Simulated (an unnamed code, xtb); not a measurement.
One start relaxed at several levels (xtb for GFN2-xTB, else the unnamed code in def2-TZVP; correlated levels with the program's default frozen cores; the unnamed code runs unrestricted): PH2, start shape: bent 150.

```xyz
3

P     -0.0749    -0.1588    -0.1671
H     -0.0342     1.0776    -0.8327
H      0.1091    -0.9188     0.9998
```
Charge 0, spin multiplicity 2.

Bonds are judged by distance (1.2 times the sum of covalent radii, 1.32 for bridging hydrogen, 1.5 where pieces are held stiffly; atoms across a flat four-ring of two O, N, S or halogen bridges, and doubly bridged s-block atoms, are not joined).

The multiplicity alone is fixed; the levels may sit in different spatial states.

```json
[
 {"level": "GFN2-xTB", "first stationary point": "minimum", "lowering from it (kcal/mol)": "0.0", "final structure": "same bonds, bent, 91°", "point group": "C2v", "P–H bonds (Å)": "1.392", "lowest mode (cm⁻¹)": "1155", "rough cost (core-s, shared machine)": "-"},
 {"level": "HF", "first stationary point": "minimum", "lowering from it (kcal/mol)": "0.0", "final structure": "same bonds, bent, 94°", "point group": "C2v", "P–H bonds (Å)": "1.409", "lowest mode (cm⁻¹)": "1224", "rough cost (core-s, shared machine)": "2"},
 {"level": "MP2", "first stationary point": "minimum", "lowering from it (kcal/mol)": "0.0", "final structure": "same bonds, bent, 92°", "point group": "C2v", "P–H bonds (Å)": "1.414", "lowest mode (cm⁻¹)": "1162", "rough cost (core-s, shared machine)": "4"},
 {"level": "CCSD(T)", "first stationary point": "minimum", "lowering from it (kcal/mol)": "0.0", "final structure": "same bonds, bent, 92°", "point group": "C2v", "P–H bonds (Å)": "1.422", "lowest mode (cm⁻¹)": "1145", "rough cost (core-s, shared machine)": "20"}
]
```

GFN2-xTB: This xTB method has no spin polarisation; the multiplicity only sets the occupations.
HF: At the end point <S²> = 0.77.
MP2, CCSD(T): At the end point <S²> of the reference = 0.77.
